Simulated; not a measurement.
## How far a parabola holds: energy against volume of rock-salt SrSe

Rock-salt SrSe was calculated with r²SCAN (plane waves, PAW). Run with plane-wave cutoff 560 eV, 10×10×10 k mesh, Fermi–Dirac smearing 0.01 eV, scalar-relativistic PAW data made under PBE. The cell has no free parameter but its volume, all volumes share cutoff and mesh, and the runs aren't spin-polarised. Energies are free energies at the run's smearing, counted from the lowest row; static lattice.

```
V (Å³/atom)  E (meV/atom)
-----------  ------------
29.012                  ?
29.629               7.43
30.246               1.80
30.863               0.00
31.481               1.66
32.098               6.43
```

The 5 complete rows are fitted with a parabola, E against V. With u = V - 30.9, the rows have u = -1.2710, -0.6540, -0.0370, 0.5810, 1.1980. Least squares gives E = -0.009 - 0.0146·u + 4.5488·u². Residuals (row less fit): 0.072, -0.146, 0.002, 0.142, -0.072; standard error 0.161 (degrees of freedom: 2). The fitted curve has its minimum at V = 30.9, where E = -0.01. Its curvature is d²E/dV² = 2 × 4.5488 meV/Å⁶, so B = V0·d²E/dV² × 0.1602 = 45.0 GPa.

What does the fit predict for E at V = 29.012, and how far is the calculated value from it?

u = -1.8880, so E = -0.009 - 0.0146 × (-1.8880) + 4.5488 × (-1.8880)² = 16.233 meV/atom. The calculation gives 17.34 meV/atom, 1.107 meV/atom above the prediction (6.4 % of the range of E in the table). The row lies outside the fitted rows, so this is an extrapolation. From the scatter of the fitted rows alone, a prediction at this place has a standard error of 0.381 meV/atom, so the miss is 2.9 times that.

The residuals are curvature that a parabola lacks, not noise. A solid that stiffens under compression and softens on expansion lies above the parabola at the compressed end and under it at the expanded end, as this row does. A third-order Birch-Murnaghan fit to the whole scan has B0 = 44.8 GPa. Only scans are tabulated whose curvature falls smoothly with volume, and where the parabola meets the shown rows within 5 % of their range and misses the end by 0.1 meV or more.
